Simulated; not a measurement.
One change: `FC1C=CC1` becomes `FC1=CCC1F`.

PBE0-D4/def2-TZVP geometries, multiplicity 1.

| property | `FC1C=CC1` |
| --- | --- |
| HOMO energy (ωB97M-V/def2-TZVPP) / eV | -10.00 |
| HOMO–LUMO gap (ωB97M-V/def2-TZVPP) / eV | 11.98 |
| HOMO–LUMO gap (PBE0/def2-TZVPP) / eV | 7.60 |
| size of the dipole moment (PBE/def2-TZVPP) / D | 1.79 |
| HOMO energy (PBE/def2-TZVPP) / eV | -6.61 |
| size of the dipole moment (B3LYP/def2-TZVPP) / D | 1.94 |

(1) Give the same properties after the change, and the shifts. (Best estimate.)

Results:

(1) The calculation gave: 
| property | `FC1=CCC1F` | shift |
| --- | --- | --- |
| HOMO energy (ωB97M-V/def2-TZVPP) / eV | -9.88 | 0.12 |
| HOMO–LUMO gap (ωB97M-V/def2-TZVPP) / eV | 11.94 | -0.04 |
| HOMO–LUMO gap (PBE0/def2-TZVPP) / eV | 7.58 | -0.02 |
| size of the dipole moment (PBE/def2-TZVPP) / D | 2.10 | 0.31 |
| HOMO energy (PBE/def2-TZVPP) / eV | -6.42 | 0.19 |
| size of the dipole moment (B3LYP/def2-TZVPP) / D | 2.31 | 0.37 |

Dipoles are sizes alone; their direction can turn.

B3LYP here is the variant with VWN-RPA as its local correlation; programs differ in this.

Positive LUMOs are unbound, so they and the gaps depend on the basis.

Wall-clock times of runs on species here (10 atoms): PBE0-D4/def2-TZVPP single point (2 runs), 2.1 to 3.7 s each; PBE0-D4/def2-TZVP vibrational analysis (2 runs), 2 to 3.6 min each. They ran on 2 to 4 threads of Arm Neoverse V2 (where recorded). Some hosts were shared, so the times are rough. The program was a development build.
